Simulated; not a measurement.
# One elementary step

Start structure (BN$_{2}$H$_{9}$, singlet), relaxed at PBE0-D4/def2-TZVP:

```
12
angstrom
B -1.1960 -0.2506 -0.8059
H -0.4577 -1.0896 -1.2894
H -2.3686 -0.5273 -0.9439
H -0.9322 0.8732 -1.1934
H 0.1220 -0.0153 0.9097
N -0.8775 -0.2518 0.7854
H 1.4596 0.3831 -0.7184
N 1.8649 0.4424 0.2119
H -1.0570 -1.1600 1.1990
H -1.4432 0.4307 1.2777
H 2.2466 1.3742 0.3183
H 2.6392 -0.2090 0.2490
```

The step: BH₃ + NH₃ + NH₃ → BNH₄ ([BH2][NH2]) + NH₃ + H₂; bonds formed: H2–H7, H5–N8; dative contacts that become bonds: B1–N6; bonds broken: B1–H2, H5–N6, H7–N8. Computed with an electronic-structure code (basis: def2-TZVPP and def2-QZVPP); correlated methods freeze the cores. Extrapolation: Hartree–Fock as exp(−7.88 √X), correlation as X^−2.97. Energies below are by CCSD(T) at an estimated basis limit (MP2 extrapolated from triple and quadruple zeta, plus CCSD(T) − MP2 in triple zeta).

(1) What are the electronic barrier and the energy of the step, from the start structure to the end structure? (An estimate is asked for; the value comes from the calculation.)

No T1 diagnostic of these runs exceeds 0.012.

Answers

(1) Computed: Barrier 34.63 kcal/mol; step energy 4.13 kcal/mol (uphill); reverse barrier, their difference, 30.50 kcal/mol. Barrier and step energy count from the start structure, the reverse barrier from the end structure.

The saddle point: One imaginary mode of 713i cm⁻¹.
```csv
pair,start (Å),saddle (Å),end (Å)
B1–N6,1.62,1.52,1.38
H2–H7,2.48,0.97,0.75
H5–N8,1.93,1.04,1.01
B1–H2,1.22,1.35,4.14
H5–N6,1.03,1.91,3.43
H7–N8,1.02,1.36,3.24
```

Zero-point energy (harmonic, PBE0-D4): ZPE is 67.45 kcal/mol at the start and 63.74 kcal/mol at the saddle, so the barrier goes from 34.63 to 30.92 kcal/mol.

First-order rate constant out of the start structure at 498 K by transition-state theory, with harmonic vibrational free energies alone and no tunnelling: ΔA‡ = 33.06 kcal/mol, so k = (kB T/h) exp(−ΔA‡/kB T) ≈ 10^-1 s⁻¹ (an order of magnitude at best: rotation, the number of equivalent paths and anharmonicity are left out).

The step is the kind of exchange with an N–H group that builds nitride films in atomic layer and chemical vapour deposition.

Labels in which every atom is bracketed show which atoms are joined, not bond orders.

For scale, one of the runs: CCSD(T)/def2-TZVPP, 219 basis functions, launched by `dft run in.yaml --threads 4 --pin off --events-out ev --progress --plain --max-ram 9574MiB`. The run took 45 s on 4 CPU threads of an Arm Neoverse V1 (shared host), with 3.5 GiB of host memory at its peak.
